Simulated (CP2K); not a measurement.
**C2H5FS (SMILES CSCF): MNDO**

What is the vertical ionisation energy of C2H5FS at MNDO? 

The results are computed with CP2K 2026.2.

### Step 1. Starting point

The species is C2H5FS (9 atoms), meant as a singlet with charge 0. SMILES: `CSCF`. The shape is that of a GFN2-xTB optimisation. This is one conformer, not always the lowest.

Bond lengths: C1–S2 1.816 Å, S2–C3 1.810 Å, C3–F4 1.363 Å, C1–H5 1.087 Å, C1–H6 1.086 Å, C1–H7 1.085 Å, C3–H8 1.092 Å, C3–H9 1.094 Å. Some angles: C1–S2–C3 98.6°, S2–C3–F4 111.9°, S2–C1–H5 109.5°, S2–C1–H6 109.1°, S2–C1–H7 106.8°, S2–C3–H8 107.6°, S2–C3–H9 110.0°, F4–C3–H8 108.1°, F4–C3–H9 107.5°, H5–C1–H6 111.1°.

### Step 2. A single-point energy at MNDO

job.inp

```
&GLOBAL
 PROJECT_NAME job
 RUN_TYPE ENERGY
 PRINT_LEVEL MEDIUM
&END GLOBAL

&FORCE_EVAL
 METHOD QS
 &DFT
  CHARGE 0
  MULTIPLICITY 1
  &QS
   METHOD MNDO
   EPS_DEFAULT 1.0E-10
   &SE
    &COULOMB
     CUTOFF [angstrom] 50
     RC_RANGE [angstrom] 0
    &END COULOMB
    &EXCHANGE
     CUTOFF [angstrom] 50
     RC_RANGE [angstrom] 0
    &END EXCHANGE
   &END SE
  &END QS
  &POISSON
   PERIODIC NONE
   POISSON_SOLVER ANALYTIC
  &END POISSON
  &SCF
   SCF_GUESS ATOMIC
   EPS_SCF 1.0E-06
   MAX_SCF 30
   &OT ON
    MINIMIZER DIIS
    PRECONDITIONER FULL_SINGLE_INVERSE
   &END OT
   &OUTER_SCF
    EPS_SCF 1.0E-06
    MAX_SCF 10
   &END OUTER_SCF
  &END SCF
  &PRINT
   &MOMENTS
    PERIODIC F
    REFERENCE COM
    MAX_MOMENT 1
   &END MOMENTS
   &MO_CUBES
    NLUMO 3
    NHOMO -1
    WRITE_CUBE F
   &END MO_CUBES
   &HIRSHFELD OFF
   &END HIRSHFELD
  &END PRINT
 &END DFT
 &SUBSYS
  &CELL
   ABC [angstrom] 19.1 19.7 19
   PERIODIC NONE
  &END CELL
  &COORD
   C     -0.630630     1.050980     0.638120
   S      0.047010     0.683560    -1.006620
   C      0.578230    -1.019960    -0.704800
   F      1.623430    -1.079860     0.168170
   H     -1.472340     0.393490     0.838490
   H      0.151090     0.923070     1.381330
   H     -0.960080     2.084440     0.617040
   H      0.907570    -1.437660    -1.658390
   H     -0.244280    -1.598060    -0.273340
  &END COORD
  &TOPOLOGY
   &CENTER_COORDINATES
   &END CENTER_COORDINATES
  &END TOPOLOGY
 &END SUBSYS
&END FORCE_EVAL
```

Started as:

```sh
OMP_NUM_THREADS=1 cp2k.psmp job.inp > job.out
```

Log:

```text
CP2K| version string:                                       CP2K version 2026.2
[...]
 GLOBAL| Method name                                                        CP2K
[...]
 GLOBAL| Run type                                                         ENERGY
[...]
                             - Atoms:                                          9
[...]
                             - Spherical basis functions:                     21
[...]
 Number of electrons:                                                         26
[...]
     1 OT DIIS     0.80E-01    0.0     0.39836688       -33.0828977404 -3.31E+01
[...]
    19 OT DIIS     0.80E-01    0.0     0.00000077       -38.0493757021 -5.75E-11
  *** SCF run converged in    19 steps ***
  Core-core repulsion energy [eV]:                           1673.14623351009209
  Core Hamiltonian energy [eV]:                             -1680.74951964656179
  Two-electron integral energy [eV]:                        -2055.54576318913496
  Electronic energy [eV]:                                   -2708.52240124112950
  Total energy [eV]:                                        -1035.37616773103719
  Atomic reference energy [eV]:                              1033.04505143058327
  Heat of formation [kcal/mol]:                               -53.75682320747629
[...]
 SE_DIPOLE| Moment [Debye]          1.61977506       0.60489379      -0.34788931
 SE_DIPOLE| Derivative [a.u.]       0.00000000       0.00000000       0.00000000
 *** WARNING in qs_scf_post_se.F:140 :: Printing of MO cube files not ***
 *** implemented for Semi-Empirical method.                           ***
 ENERGY| Total FORCE_EVAL ( QS ) energy [hartree]            -38.049375702058391
[...]
```

Run time: 1 s. Hardware: 1 thread of Arm Neoverse N1, shared host; peak memory 0.14 GiB.

### Step 3. The doublet cation, same level

qs.inp

```
&GLOBAL
   PROJECT_NAME qs
   RUN_TYPE ENERGY
   PRINT_LEVEL MEDIUM
&END

&FORCE_EVAL
   METHOD QS
   &DFT
      CHARGE 1
      MULTIPLICITY 2
      LSD T
      ! Quickstep
      &QS
         METHOD MNDO
         EPS_DEFAULT 1.0E-10
         &SE
            &COULOMB
               CUTOFF [angstrom] 50
               RC_RANGE [angstrom] 0
            &END
            &EXCHANGE
               CUTOFF [angstrom] 50
               RC_RANGE [angstrom] 0
            &END
         &END
      &END
      ! isolated system
      &POISSON
         PERIODIC NONE
         POISSON_SOLVER ANALYTIC
      &END
      ! SCF settings
      &SCF
         SCF_GUESS ATOMIC
         EPS_SCF 1.0E-06
         MAX_SCF 100
         &DIAGONALIZATION
            ALGORITHM STANDARD
         &END
         &MIXING
            METHOD DIRECT_P_MIXING
            ALPHA 0.4
         &END
      &END
      ! extra output
      &PRINT
         &MOMENTS
            PERIODIC F
            REFERENCE COM
            MAX_MOMENT 1
         &END
         &MO ON
            ENERGIES T
            OCCUPATION_NUMBERS T
            NDIGITS 6
            &EACH
               QS_SCF 0
            &END
            ADD_LAST NUMERIC
         &END
         &HIRSHFELD OFF
         &END
      &END
   &END
   &SUBSYS
      &CELL
         ABC 19.1 19.7 19
         PERIODIC NONE
      &END
      &COORD
         C     -0.630630     1.050980     0.638120
         S      0.047010     0.683560    -1.006620
         C      0.578230    -1.019960    -0.704800
         F      1.623430    -1.079860     0.168170
         H     -1.472340     0.393490     0.838490
         H      0.151090     0.923070     1.381330
         H     -0.960080     2.084440     0.617040
         H      0.907570    -1.437660    -1.658390
         H     -0.244280    -1.598060    -0.273340
      &END
      &TOPOLOGY
         &CENTER_COORDINATES
         &END
      &END
   &END
&END
```

Started as:

```sh
OMP_NUM_THREADS=1 cp2k.psmp -i qs.inp -o qs.out
```

Log:

```text
CP2K| version string:                                       CP2K version 2026.2
[...]
 GLOBAL| Method name                                                        CP2K
[...]
 GLOBAL| Run type                                                         ENERGY
[...]
                             - Atoms:                                          9
[...]
                             - Spherical basis functions:                     21
[...]
 Number of electrons:                                                         13
[...]
     1 P_Mix/Diag. 0.40E+00    0.0     0.39758708       -31.8386626415 -3.18E+01
[...]
    20 DIIS/Diag.  0.17E-06    0.0     0.00000039       -37.6950163928 -3.13E-12
  *** SCF run converged in    20 steps ***
  Core-core repulsion energy [eV]:                           1673.14623351009209
  Core Hamiltonian energy [eV]:                             -1635.83506407244158
  Two-electron integral energy [eV]:                        -2126.08945996227476
  Electronic energy [eV]:                                   -2698.87979405357873
  Total energy [eV]:                                        -1025.73356054348687
  Atomic reference energy [eV]:                              1033.04505143058327
  Heat of formation [kcal/mol]:                               168.60699868308217
[...]
 SE_DIPOLE| Moment [Debye]          3.23059036      -1.46465508       1.07504309
 SE_DIPOLE| Derivative [a.u.]       0.00000000       0.00000000       0.00000000
 ENERGY| Total FORCE_EVAL ( QS ) energy [hartree]            -37.695016392793534
[...]
```

It took 0.48 s on 1 thread of Arm Neoverse N1, shared host; peak memory 0.13 GiB.

### Step 4. Outcome

At MNDO:

| quantity | value |
| --- | --- |
| singlet C2H5FS: total energy | -38.04938 Eh |
| singlet C2H5FS: dipole moment | 1.76 D |
| singlet C2H5FS: heat of formation | -53.8 kcal/mol |
| doublet cation: total energy | -37.69502 Eh |
| doublet cation: HOMO energy (highest over α and β) | -18.45 eV |
| doublet cation: heat of formation | 168.6 kcal/mol |
| vertical ionisation energy (to the doublet cation) | 9.643 eV |

**Reading.** The vertical ionisation energy comes to 9.64 eV (222 kcal/mol).
